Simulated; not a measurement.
Born–Oppenheimer molecular dynamics of ClH4NSi (7 atoms, charge 0, multiplicity 1). It starts from a relaxed structure.

Level of theory: RKS B3LYP/def2-SVP.

| Quantity | Value |
| --- | --- |
| ensemble | NVE (velocity Verlet) |
| time step | 0.5 fs |
| steps asked | 250 |
| starting velocities drawn for | 700 K |
| seed | 602571 |

First frame:

```xyz
7
Properties=species:S:1:pos:R:3
Si -0.043 -0.035 -0.027
H -0.105 0.036 1.454
Cl 1.996 -0.101 -0.526
H -0.591 1.175 -0.689
N -0.969 -1.391 -0.535
H -0.861 -2.285 -0.064
H -1.176 -1.527 -1.520
```

What does the run give?

All steps were run.

```json
{
 "steps done": "250",
 "time covered": "125 fs",
 "mean temperature over the second half": "342 K",
 "spread of the potential energy over the second half": "11.1 meV per atom",
 "mean potential energy of the second half above the start": "33.2 meV per atom"
}
```

The conserved energy stayed within 0.38 meV per atom of its start (net change 0.17 meV per atom), so the integration is sound. Over the second half the temperature averaged 0.49 of the 700 K drawn at the start: a run that starts near a minimum puts about half its kinetic energy into the potential. A run of 0.12 ps of so small a system gives no equilibrium averages.

What happens to the structure?

The same pairs are bonded in the first frame and the last. Pairs count as bonded within 1.25 times the sum of covalent radii (0.12 Å more for H–H). Another seed would give other details.

How do temperature and energy run in time?


```csv
time (fs),T (K),potential energy less start (eV),conserved less start (meV/atom)
0,700,0.000,0.00
6,377,0.210,0.16
12,135,0.368,0.36
18,328,0.242,0.29
24,409,0.189,0.15
30,353,0.225,0.11
36,372,0.213,0.12
42,305,0.257,0.26
48,186,0.335,0.37
54,358,0.222,0.16
60,432,0.174,0.06
66,431,0.175,0.17
72,425,0.180,0.25
78,160,0.351,0.33
84,298,0.262,0.25
90,573,0.083,0.10
96,407,0.190,0.10
102,165,0.348,0.29
108,319,0.248,0.32
114,320,0.247,0.18
120,291,0.265,0.13
```

Time of the run: 8.1 min on 1 thread of Arm Neoverse V1, on a shared host, peak memory 0.12 GiB.
